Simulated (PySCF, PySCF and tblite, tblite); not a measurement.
# C₄H₅NO: conformers and averaged spectra

Which conformers does C₄H₅NO (`O=CNC1=CC1`) populate, and what do their averaged NMR parameters look like?

Computed with tblite 0.8.0 (tight binding) and PySCF 2.14.0 (DFT, with response routines of our own); each step states its level. Atoms count from 0 throughout.

## 1. The molecule as given

11 atoms, charge 0, multiplicity 1; geometry from: MMFF94s geometry.

Bonds of the start (Å): C1–H6 1.11, C1–N2 1.38, C3–C4 1.33, C3–C5 1.45, C4–C5 1.42, C4–H8 1.08, C5–H10 1.08, C5–H9 1.07, N2–C3 1.37, N2–H7 1.01, O0–C1 1.21.

## 2. GFN2-xTB relaxation, conformer 1

Job settings and geometry (Å):

```
{"job": {"xc": "GFN2-xTB", "basis": "xTB", "kind": "relax"}, "charge": 0, "multiplicity": 1}
O      1.172900     0.954200    -1.289000
C      1.579900     0.384200    -0.305500
N      0.870900    -0.299700     0.666400
C     -0.489900    -0.476900     0.694400
C     -1.345100     0.522800     0.511500
C     -1.444400    -0.572900    -0.392300
H      2.664200     0.351300    -0.069000
H      1.393900    -0.727400     1.415200
H     -1.054600     1.555600     0.389500
H     -1.073800    -0.433700    -1.390200
H     -2.268600    -1.255000    -0.257000
```

Command:

```bash
> OMP_NUM_THREADS=1 python ens_run.py task.json out
```

One launch serves the whole session.

The program printed:

```text
step      E/eV     max force
  0    -488.12145    3.583
  1    -488.29433    2.543
  2    -488.44065    1.324
  3    -488.63638    2.020
  4    -488.81080    2.142
  5    -488.92666    1.338
  6    -489.02332    1.084
  7    -489.10198    0.958
  8    -489.15423    0.722
  9    -489.21957    0.690
 10    -489.25527    0.575
 11    -489.28623    0.867
 12    -489.31475    0.675
 13    -489.34053    0.577
 14    -489.37003    0.448
 15    -489.39499    0.525
 16    -489.42960    0.616
 17    -489.47117    0.637
 18    -489.51608    0.503
 19    -489.54570    0.451
 20    -489.56891    0.882
 21    -489.59072    0.386
 22    -489.60813    0.296
 23    -489.61559    0.494
 24    -489.62004    0.178
 25    -489.62380    0.172
 26    -489.62849    0.233
 27    -489.63138    0.199
 28    -489.63361    0.110
 29    -489.63472    0.080
 30    -489.63548    0.082
 31    -489.63635    0.101
 32    -489.63755    0.107
 33    -489.63873    0.091
 34    -489.63968    0.076
 35    -489.64059    0.081
 36    -489.64183    0.111
 37    -489.64357    0.139
 38    -489.64574    0.156
 39    -489.64823    0.155
 40    -489.65152    0.170
 41    -489.65713    0.264
 42    -489.66788    0.399
 43    -489.68424    0.542
 44    -489.70927    0.533
 45    -489.70488    1.490
 46    -489.72812    1.025
 47    -489.75300    0.689
 48    -489.76611    0.252
 49    -489.77724    0.381
 50    -489.78698    0.416
 51    -489.80729    0.382
 52    -489.81649    0.369
 53    -489.83635    0.446
 54    -489.83817    0.675
 55    -489.85618    0.459
 56    -489.86074    0.316
 57    -489.86411    0.256
 58    -489.86615    0.143
 59    -489.86736    0.113
 60    -489.86886    0.131
 61    -489.87057    0.165
 62    -489.87252    0.181
 63    -489.87514    0.156
 64    -489.87834    0.153
 65    -489.88084    0.152
 66    -489.88284    0.104
 67    -489.88416    0.075
 68    -489.88470    0.073
 69    -489.88511    0.049
 70    -489.88571    0.067
 71    -489.88635    0.088
 72    -489.88693    0.107
 73    -489.88743    0.096
 74    -489.88783    0.064
 75    -489.88806    0.034
 76    -489.88806    0.034
 77    -489.88811    0.028
 78    -489.88816    0.026
 79    -489.88819    0.018
 80    -489.88820    0.017
 81    -489.88821    0.013
 82    -489.88822    0.012
 83    -489.88824    0.009
 84    -489.88824    0.007
 85    -489.88825    0.009
 86    -489.88826    0.009
 87    -489.88826    0.009
 88    -489.88827    0.008
 89    -489.88827    0.006
 90    -489.88828    0.008
 91    -489.88828    0.009
 92    -489.88829    0.009
 93    -489.88830    0.008
 94    -489.88830    0.007
 95    -489.88831    0.007
 96    -489.88831    0.007
 97    -489.88832    0.006
 98    -489.88832    0.006
 99    -489.88832    0.007
100    -489.88833    0.006
101    -489.88833    0.006
102    -489.88833    0.004
```

The energy fell by 1.767 eV, and the atoms moved 0.98 Å (root mean square).

**GFN2-xTB relaxation, conformer 2**

Job settings and geometry (Å):

```
{"job": {"xc": "GFN2-xTB", "basis": "xTB", "kind": "relax"}, "charge": 0, "multiplicity": 1}
O      1.663700     1.324000    -1.032500
C      1.852400     0.559600    -0.114300
N      0.944800    -0.244100     0.536200
C     -0.347400    -0.268200     0.202900
C     -1.514000    -0.779200     0.456100
C     -1.387600     0.204100    -0.624800
H      2.864000     0.425400     0.324700
H      1.262300    -0.826500     1.293400
H     -2.155800    -1.422100     0.990500
H     -1.759300     1.196500    -0.421700
H     -1.417700    -0.166800    -1.636400
```

The program printed:

```text
step      E/eV     max force
  0    -489.61659    3.176
  1    -489.74734    2.057
  2    -489.78961    1.731
  3    -489.82827    0.426
  4    -489.84289    0.369
  5    -489.85647    0.536
  6    -489.86225    0.356
  7    -489.86500    0.177
  8    -489.86618    0.104
  9    -489.86663    0.059
 10    -489.86693    0.040
 11    -489.86693    0.040
 12    -489.86703    0.046
 13    -489.86720    0.043
 14    -489.86725    0.026
 15    -489.86733    0.049
 16    -489.86737    0.040
 17    -489.86740    0.015
 18    -489.86741    0.010
 19    -489.86743    0.012
 20    -489.86744    0.012
 21    -489.86746    0.012
 22    -489.86747    0.010
 23    -489.86749    0.011
 24    -489.86750    0.016
 25    -489.86752    0.018
 26    -489.86755    0.015
 27    -489.86757    0.014
 28    -489.86759    0.015
 29    -489.86760    0.011
 30    -489.86761    0.009
 31    -489.86761    0.007
 32    -489.86761    0.004
 33    -489.86762    0.004
```

The energy fell by 0.251 eV, and the atoms moved 0.05 Å (root mean square).

## 3. Shieldings, conformer 1: PBE0/pcSseg-1

Job settings and geometry (Å):

```
{"job": {"xc": "PBE0", "basis": "pcSseg-1", "kind": "nmr", "pop": true}, "charge": 0, "multiplicity": 1}
O      1.829695     1.734715    -0.007881
C      1.995513     0.550863     0.088480
N      1.007078    -0.390804     0.094294
C     -0.317274    -0.086323    -0.013469
C     -1.299250     0.759382    -0.133252
C     -1.674274    -0.702970    -0.067592
H      2.991789     0.079323     0.185367
H      1.249288    -1.368589     0.180045
H     -1.661316     1.750779    -0.221160
H     -1.996364    -1.217733    -0.968002
H     -2.119461    -1.105975     0.837208
```

The program printed:

```text
coarse grid: 9592 points
cycle   1  E = -284.7702668646  dE =  1.267e+00  |g| = 8.491e-01  |ddm| = 3.071e+00
cycle   2  E = -284.1438127411  dE =  6.265e-01  |g| = 1.946e+00  |ddm| = 2.391e+00
cycle   3  E = -284.9169374482  dE = -7.731e-01  |g| = 1.385e-01  |ddm| = 1.843e+00
cycle   4  E = -284.9201702956  dE = -3.233e-03  |g| = 8.041e-02  |ddm| = 1.824e-01
cycle   5  E = -284.9215849753  dE = -1.415e-03  |g| = 1.377e-02  |ddm| = 6.707e-02
cycle   6  E = -284.9216173456  dE = -3.237e-05  |g| = 6.099e-03  |ddm| = 1.111e-02
cycle   7  E = -284.9216248258  dE = -7.480e-06  |g| = 2.133e-03  |ddm| = 5.866e-03
final grid: 93896 points
cycle   8  E = -284.9657863047  dE = -7.245e-06  |g| = 1.298e-02  |ddm| = 3.078e-02
cycle   9  E = -284.9657024838  dE =  8.382e-05  |g| = 2.487e-02  |ddm| = 2.580e-02
cycle  10  E = -284.9658182710  dE = -1.158e-04  |g| = 2.194e-03  |ddm| = 1.708e-02
cycle  11  E = -284.9658193386  dE = -1.068e-06  |g| = 4.301e-04  |ddm| = 2.105e-03
cycle  12  E = -284.9658193773  dE = -3.868e-08  |g| = 1.740e-04  |ddm| = 4.945e-04
cycle  13  E = -284.9658193844  dE = -7.085e-09  |g| = 4.182e-05  |ddm| = 1.664e-04
cycle  14  E = -284.9658193848  dE = -3.964e-10  |g| = 9.514e-06  |ddm| = 3.819e-05
converged SCF energy = -284.9658193848

GIAO shielding tensors (ppm)
atom      isotropic    diamagn.    paramagn.     s11        s22        s33       span
  0 O     -137.420     400.355    -537.776   -493.726   -260.286    341.751    835.477
  1 C       27.790     243.078    -215.288    -70.210     62.501     91.078    161.287
  2 N      112.431     331.167    -218.736    -17.298    152.351    202.239    219.537
  3 C       68.858     252.364    -183.506    -75.732    123.217    159.089    234.821
  4 C      100.376     254.898    -154.521     -3.344    128.618    175.855    179.199
  5 C      176.823     250.332     -73.509    141.470    149.183    239.814     98.344
  6 H       23.390      25.632      -2.242     19.369     23.124     27.677      8.309
  7 H       24.823      33.385      -8.562     20.733     25.648     28.089      7.356
  8 H       25.630      32.454      -6.825     22.790     24.272     29.827      7.037
  9 H       30.315      30.060       0.254     24.676     27.209     39.059     14.383
 10 H       30.310      30.062       0.248     24.683     27.206     39.041     14.358
```

Run time: 8.8 s. Hardware: 1 thread of Arm Neoverse V2, shared host; peak memory 0.56 GiB.

Key values: HOMO -6.59 eV, LUMO -0.46 eV; dipole 3.41 D.

## 4. Single-point energy, conformer 1: r2SCAN/def2-TZVP

The job, as its differences from that of step 3:

```diff
@@ -1,2 +1,2 @@
-{"job": {"xc": "PBE0", "basis": "pcSseg-1", "kind": "nmr", "pop": true}, "charge": 0, "multiplicity": 1}
+{"job": {"xc": "r2SCAN", "basis": "def2-TZVP", "kind": "sp"}, "charge": 0, "multiplicity": 1}
 O      1.829695     1.734715    -0.007881
```

The program printed:

```text
coarse grid: 43384 points
cycle   1  E = -285.0981526981  dE =  1.090e+00  |g| = 9.197e-01  |ddm| = 2.711e+00
cycle   2  E = -283.7379299407  dE =  1.360e+00  |g| = 2.603e+00  |ddm| = 4.327e+00
cycle   3  E = -285.2512382910  dE = -1.513e+00  |g| = 2.882e-01  |ddm| = 3.928e+00
cycle   4  E = -285.2654055660  dE = -1.417e-02  |g| = 1.736e-01  |ddm| = 3.512e-01
cycle   5  E = -285.2722266788  dE = -6.821e-03  |g| = 3.347e-02  |ddm| = 1.422e-01
cycle   6  E = -285.2724587319  dE = -2.321e-04  |g| = 1.272e-02  |ddm| = 3.273e-02
cycle   7  E = -285.2724964429  dE = -3.771e-05  |g| = 4.303e-03  |ddm| = 1.303e-02
cycle   8  E = -285.2724996926  dE = -3.250e-06  |g| = 2.263e-03  |ddm| = 4.311e-03
final grid: 93896 points
cycle   9  E = -285.2742576022  dE =  6.359e-06  |g| = 6.573e-03  |ddm| = 1.181e-02
cycle  10  E = -285.2742055989  dE =  5.200e-05  |g| = 1.599e-02  |ddm| = 1.684e-02
cycle  11  E = -285.2742675798  dE = -6.198e-05  |g| = 5.818e-04  |ddm| = 1.234e-02
cycle  12  E = -285.2742676457  dE = -6.595e-08  |g| = 2.266e-04  |ddm| = 4.614e-04
cycle  13  E = -285.2742676533  dE = -7.541e-09  |g| = 1.241e-04  |ddm| = 2.212e-04
cycle  14  E = -285.2742676565  dE = -3.209e-09  |g| = 1.125e-05  |ddm| = 7.881e-05
cycle  15  E = -285.2742676565  dE = -2.774e-11  |g| = 3.833e-06  |ddm| = 1.352e-05
converged SCF energy = -285.2742676565
```

Run time: 29 s. Hardware: 1 thread of Arm Neoverse V2, shared host; peak memory 0.59 GiB.

In short: HOMO -5.67 eV, LUMO -1.38 eV; dipole 3.33 D.

## 5. Shieldings, conformer 2: PBE0/pcSseg-1

Job settings and geometry (Å):

```
{"job": {"xc": "PBE0", "basis": "pcSseg-1", "kind": "nmr", "pop": false}, "charge": 0, "multiplicity": 1}
O      1.618720     1.296886    -1.014446
C      1.877063     0.558941    -0.105479
N      0.988094    -0.243351     0.551934
C     -0.339508    -0.311138     0.254057
C     -1.527644    -0.800633     0.470478
C     -1.411219     0.214415    -0.640859
H      2.894313     0.441939     0.314781
H      1.317279    -0.830243     1.307688
H     -2.184214    -1.438679     1.004854
H     -1.780732     1.223351    -0.493496
H     -1.446727    -0.108816    -1.675475
```

The program printed:

```text
coarse grid: 9592 points
cycle   1  E = -284.7672684476  dE =  1.269e+00  |g| = 8.517e-01  |ddm| = 3.047e+00
cycle   2  E = -284.1404189060  dE =  6.268e-01  |g| = 1.949e+00  |ddm| = 2.323e+00
cycle   3  E = -284.9151530802  dE = -7.747e-01  |g| = 1.383e-01  |ddm| = 1.798e+00
cycle   4  E = -284.9183239816  dE = -3.171e-03  |g| = 8.134e-02  |ddm| = 1.898e-01
cycle   5  E = -284.9197742414  dE = -1.450e-03  |g| = 1.408e-02  |ddm| = 7.074e-02
cycle   6  E = -284.9198114753  dE = -3.723e-05  |g| = 7.231e-03  |ddm| = 1.650e-02
cycle   7  E = -284.9198226583  dE = -1.118e-05  |g| = 2.315e-03  |ddm| = 6.859e-03
cycle   8  E = -284.9198237706  dE = -1.112e-06  |g| = 6.598e-04  |ddm| = 1.941e-03
final grid: 93896 points
cycle   9  E = -284.9641884817  dE = -1.055e-05  |g| = 1.165e-02  |ddm| = 2.960e-02
cycle  10  E = -284.9641189621  dE =  6.952e-05  |g| = 2.253e-02  |ddm| = 2.308e-02
cycle  11  E = -284.9642144641  dE = -9.550e-05  |g| = 2.106e-03  |ddm| = 1.567e-02
cycle  12  E = -284.9642154587  dE = -9.945e-07  |g| = 2.731e-04  |ddm| = 1.841e-03
cycle  13  E = -284.9642154694  dE = -1.068e-08  |g| = 1.846e-04  |ddm| = 4.131e-04
cycle  14  E = -284.9642154773  dE = -7.904e-09  |g| = 4.164e-05  |ddm| = 1.708e-04
cycle  15  E = -284.9642154777  dE = -3.958e-10  |g| = 1.048e-05  |ddm| = 3.725e-05
converged SCF energy = -284.9642154777

GIAO shielding tensors (ppm)
atom      isotropic    diamagn.    paramagn.     s11        s22        s33       span
  0 O     -123.164     400.933    -524.097   -461.652   -253.345    345.506    807.158
  1 C       28.995     243.172    -214.177    -75.851     73.350     89.487    165.338
  2 N      114.085     329.814    -215.729     13.451    160.852    167.951    154.501
  3 C       62.759     253.965    -191.206    -80.373    106.213    162.438    242.811
  4 C      107.843     255.963    -148.119      8.641    128.912    185.977    177.337
  5 C      171.169     246.588     -75.419    131.697    151.069    230.742     99.045
  6 H       23.429      25.773      -2.344     19.416     23.983     26.887      7.471
  7 H       25.378      32.627      -7.249     20.977     26.085     29.070      8.093
  8 H       26.106      32.585      -6.479     23.338     25.289     29.691      6.353
  9 H       29.822      29.770       0.052     25.046     26.648     37.772     12.726
 10 H       29.821      29.769       0.051     25.046     26.646     37.770     12.724
```

It took 7.7 s on 1 thread of Arm Neoverse V2, shared host; peak memory 0.59 GiB.

Key values: HOMO -6.54 eV, LUMO -0.44 eV; dipole 3.78 D.

(Part 1 of 2 ends here.)
